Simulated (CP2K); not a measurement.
# PM6 run of C3H4ClO (SMILES C=C(Cl)[CH]O)

Aim: the energy change on altering one bond length of C3H4ClO at PM6, from 2 runs. 

The calculation is run with CP2K 2026.2.

1 further run of the same task is left out (set aside as unsound or not needed).

## 1. Starting point

C3H4ClO has 9 atoms, charge 0, and is taken as a doublet. SMILES: `C=C(Cl)[CH]O`. The shape is that of a GFN2-xTB optimisation. This is one conformer, not always the lowest.

Bond lengths: C1–C2 1.363 Å, C2–Cl3 1.741 Å, C2–C4 1.387 Å, C4–O5 1.358 Å, C1–H6 1.072 Å, C1–H7 1.073 Å, C4–H8 1.079 Å, O5–H9 0.963 Å. Angles: C1–C2–Cl3 119.1°, C1–C2–C4 126.4°, Cl3–C2–C4 114.5°, C2–C4–O5 120.2°, C2–C1–H6 121.8°, C2–C1–H7 119.1°, C2–C4–H8 121.0°, O5–C4–H8 118.8°, C4–O5–H9 110.4°, H6–C1–H7 119.2°.

## 2. Energy and gradient at PM6

The input, run.inp:

```
&GLOBAL
 PROJECT run
 RUN_TYPE ENERGY_FORCE
 PRINT_LEVEL MEDIUM
&END GLOBAL

&FORCE_EVAL
 METHOD QS
 &DFT
  MULTIPLICITY 2
  UKS T
  &QS
   METHOD PM6
   EPS_DEFAULT 1.0E-10
   &SE
    &COULOMB
     CUTOFF [angstrom] 50
     RC_RANGE [angstrom] 0
    &END COULOMB
    &EXCHANGE
     CUTOFF [angstrom] 50
     RC_RANGE [angstrom] 0
    &END EXCHANGE
   &END SE
  &END QS
  &POISSON
   PERIODIC NONE
   POISSON_SOLVER ANALYTIC
  &END POISSON
  &SCF
   SCF_GUESS ATOMIC
   EPS_SCF 1.0E-06
   MAX_SCF 150
   ADDED_MOS 4
   &DIAGONALIZATION
    ALGORITHM STANDARD
   &END DIAGONALIZATION
   &MIXING
    METHOD DIRECT_P_MIXING
    ALPHA 0.4
   &END MIXING
  &END SCF
  &PRINT
   &MOMENTS
    PERIODIC F
    REFERENCE COM
    MAX_MOMENT 1
   &END MOMENTS
   &MO ON
    ENERGIES T
    OCCUPATION_NUMBERS T
    NDIGITS 6
    &EACH
     QS_SCF 0
    &END EACH
    ADD_LAST NUMERIC
   &END MO
   &HIRSHFELD OFF
   &END HIRSHFELD
  &END PRINT
 &END DFT
 &SUBSYS
  &CELL
   ABC 11.5 14.4 13.5
   PERIODIC NONE
  &END CELL
  &COORD
   UNIT bohr
   C     -0.5736642     1.5379347     2.2743043
   C      0.3198928     1.2201773    -0.1202055
   Cl     1.5380670     3.8169255    -1.7319529
   C      0.3718036    -1.0211513    -1.4769721
   O     -0.5266856    -3.1839429    -0.4288733
   H     -0.5462442     3.3440971     3.1916529
   H     -1.3245468    -0.0638538     3.2670719
   H      1.1183210    -1.0835123    -3.3728966
   H     -0.3769626    -4.5666744    -1.6021098
  &END COORD
  &TOPOLOGY
   &CENTER_COORDINATES
   &END CENTER_COORDINATES
  &END TOPOLOGY
 &END SUBSYS
 &PRINT
  &FORCES ON
  &END FORCES
 &END PRINT
&END FORCE_EVAL
```

Launch:

```sh
$ OMP_NUM_THREADS=1 cp2k.psmp run.inp > run.out
```

Standard output:

```text
CP2K| version string:                                       CP2K version 2026.2
[...]
 GLOBAL| Method name                                                        CP2K
[...]
 GLOBAL| Run type                                                   ENERGY_FORCE
[...]
                             - Atoms:                                          9
[...]
                             - Spherical basis functions:                     29
[...]
 Number of electrons:                                                         15
[...]
     1 P_Mix/Diag. 0.40E+00    0.0     0.34970240       -29.1632773528 -2.92E+01
[...]
    21 DIIS/Diag.  0.19E-06    0.0     0.00000038       -35.5283066001 -3.59E-12
  *** SCF run converged in    21 steps ***
  Core-core repulsion energy [eV]:                           2035.93502508766255
  Core Hamiltonian energy [eV]:                             -1566.12647708643703
  Two-electron integral energy [eV]:                        -2873.16587334024280
  Electronic energy [eV]:                                   -3002.70941375655821
  Total energy [eV]:                                         -966.77438866889588
  Atomic reference energy [eV]:                               965.73791284136803
  Heat of formation [kcal/mol]:                               -23.90170229104082
[...]
 SE_DIPOLE| Moment [Debye]          0.08128960       1.89116257       0.87613268
 SE_DIPOLE| Derivative [a.u.]       0.00000000       0.00000000       0.00000000
 ENERGY| Total FORCE_EVAL ( QS ) energy [hartree]            -35.528306600105850
 FORCES| Atomic forces [hartree/bohr]
 FORCES|   Atom     x               y               z               |f|
 FORCES|      1  1.52783083E-03  3.24219932E-03 -1.96068526E-03   4.08538984E-03
 FORCES|      2 -1.87044717E-03  1.12224196E-02  1.07766412E-02   1.56709052E-02
 FORCES|      3  2.07281120E-04  1.10125365E-03  1.55339387E-04   1.13130694E-03
 FORCES|      4  5.61743260E-03 -1.07094350E-02 -2.00758855E-02   2.34369095E-02
 FORCES|      5 -1.99077343E-03  1.13287006E-02  1.13570866E-02   1.61643451E-02
 FORCES|      6 -1.65715170E-03  8.00460472E-04  4.56897367E-03   4.92568870E-03
 FORCES|      7 -2.59078134E-03 -1.01781029E-03  5.88000696E-03   6.50557973E-03
 FORCES|      8  2.63042442E-04 -4.58769678E-03 -3.10899050E-03   5.54815059E-03
 FORCES|      9  4.93566647E-04 -1.13800916E-02 -7.59248653E-03   1.36892638E-02
 FORCES| Sum    -6.93889390E-18  0.00000000E+00 -1.66533454E-16
 FORCES| Total atomic force                                       1.66677951E-16
[...]
```

Wall time 1.2 s (1 thread of Intel Xeon Platinum 8259CL at 2.50GHz (Skylake/Cascade Lake), shared host); peak memory 0.19 GiB.

## 3. The distorted shape at the same level

The input, mol.inp:

```
&global
  project_name mol
  run_type ENERGY_FORCE
  print_level MEDIUM
&end global

&force_eval
  method Quickstep
  &dft
    charge 0
    multiplicity 2
    lsd T
    &qs
      method PM6
      eps_default 1.0E-10
      &se
        &coulomb
          cutoff [angstrom] 50
          rc_range [angstrom] 0
        &end coulomb
        &exchange
          cutoff [angstrom] 50
          rc_range [angstrom] 0
        &end exchange
      &end se
    &end qs
    &poisson
      periodic NONE
      poisson_solver ANALYTIC
    &end poisson
    &scf
      scf_guess ATOMIC
      eps_scf 1.0E-06
      max_scf 150
      added_mos 4
      &diagonalization
        algorithm STANDARD
      &end diagonalization
      &mixing
        method DIRECT_P_MIXING
        alpha 0.4
      &end mixing
    &end scf
    &print
      &moments
        periodic F
        reference COM
        max_moment 1
      &end moments
      &mo ON
        energies T
        occupation_numbers T
        ndigits 6
        &each
          qs_scf 0
        &end each
        add_last NUMERIC
      &end mo
      &hirshfeld OFF
      &end hirshfeld
    &end print
  &end dft
  &subsys
    &cell
      abc [angstrom] 11.5 14.3 13.4
      periodic NONE
    &end cell
    &coord
      UNIT bohr
      C     -0.5684712     1.3137338     2.1385860
      C      0.3250858     0.9959764    -0.2559237
      Cl     1.5432600     3.5927246    -1.8676711
      C      0.3718036    -1.0211513    -1.4769721
      O     -0.5266856    -3.1839429    -0.4288733
      H     -0.5410513     3.1198963     3.0559347
      H     -1.3193539    -0.2880547     3.1313537
      H      1.1183210    -1.0835123    -3.3728966
      H     -0.3769626    -4.5666744    -1.6021098
    &end coord
    &topology
      &center_coordinates
      &end center_coordinates
    &end topology
  &end subsys
  &print
    &forces ON
    &end forces
  &end print
&end force_eval
```

Launch:

```sh
$ OMP_NUM_THREADS=1 cp2k.psmp -i mol.inp -o mol.out
```

Standard output:

```text
CP2K| version string:                                       CP2K version 2026.2
[...]
 GLOBAL| Method name                                                        CP2K
[...]
 GLOBAL| Run type                                                   ENERGY_FORCE
[...]
                             - Atoms:                                          9
[...]
                             - Spherical basis functions:                     29
[...]
 Number of electrons:                                                         15
[...]
     1 P_Mix/Diag. 0.40E+00    0.0     0.35105568       -29.0188179249 -2.90E+01
[...]
    21 DIIS/Diag.  0.19E-06    0.0     0.00000017       -35.4981375758 -2.58E-12
  *** SCF run converged in    21 steps ***
  Core-core repulsion energy [eV]:                           2079.28722756222805
  Core Hamiltonian energy [eV]:                             -1568.99125080667523
  Two-electron integral energy [eV]:                        -2952.49884904465216
  Electronic energy [eV]:                                   -3045.24067532900108
  Total energy [eV]:                                         -965.95344776677325
  Atomic reference energy [eV]:                               965.73791284136803
  Heat of formation [kcal/mol]:                                -4.97035385055356
[...]
 SE_DIPOLE| Moment [Debye]          0.04920124       1.89338489       0.95572154
 SE_DIPOLE| Derivative [a.u.]       0.00000000       0.00000000       0.00000000
 ENERGY| Total FORCE_EVAL ( QS ) energy [hartree]            -35.498137575757426
 FORCES| Atomic forces [hartree/bohr]
 FORCES|   Atom     x               y               z               |f|
 FORCES|      1 -9.94215771E-03  1.47491703E-02  3.28518945E-02   3.73581517E-02
 FORCES|      2  3.27018722E-03  1.64134410E-01  8.18221356E-02   1.83427535E-01
 FORCES|      3  4.29776774E-03  1.73170470E-02 -1.13389314E-03   1.78783847E-02
 FORCES|      4  1.10784680E-02 -1.60822010E-01 -1.15963846E-01   1.98580122E-01
 FORCES|      5 -6.45580895E-03 -9.67531827E-03  1.09547595E-02   1.59779851E-02
 FORCES|      6 -1.78838052E-03  7.67928219E-04  4.87199093E-03   5.24636200E-03
 FORCES|      7 -2.79864676E-03 -1.13271284E-03  6.33265531E-03   7.01555310E-03
 FORCES|      8  2.41739564E-03 -1.32312644E-02 -1.31834003E-02   1.88338048E-02
 FORCES|      9 -7.88246481E-05 -1.21072501E-02 -6.55229615E-03   1.37667826E-02
 FORCES| Sum     3.74700271E-16  2.77555756E-16 -9.99200722E-16
 FORCES| Total atomic force                                       1.10265116E-15
[...]
```

Wall time 1.1 s (1 thread of Intel Xeon Platinum 8259CL at 2.50GHz (Skylake/Cascade Lake), shared host); peak memory 0.19 GiB.

## 4. Results

Level: PM6.

| quantity | value |
| --- | --- |
| first shape: total energy | -35.52831 Eh |
| first shape: dipole moment | 2.09 D |
| first shape: HOMO energy (highest over α and β) | -8.94 eV |
| first shape: LUMO energy (lowest over α and β) | -0.26 eV |
| first shape: heat of formation at this unrelaxed shape | -23.9 kcal/mol |
| first shape: largest force on an atom | 1.205 eV/Å |
| distorted shape: total energy | -35.49814 Eh |
| distorted shape: dipole moment | 2.12 D |
| distorted shape: HOMO energy (highest over α and β) | -9.03 eV |
| distorted shape: LUMO energy (lowest over α and β) | -0.38 eV |
| distorted shape: heat of formation at this unrelaxed shape | -5.0 kcal/mol |
| distorted shape: largest force on an atom | 10.211 eV/Å |
| energy change with the C2–C4 bond shortened from 1.387 to 1.248 Å | 0.821 eV |

With the C2–C4 bond shortened from 1.387 to 1.248 Å the energy rises by 0.82 eV (79.2 kJ/mol). The first shape isn't relaxed at this level, so the change isn't measured from a minimum. The largest force (first shape) is 1.21 eV/Å: the shape isn't a stationary point for this species at this level.
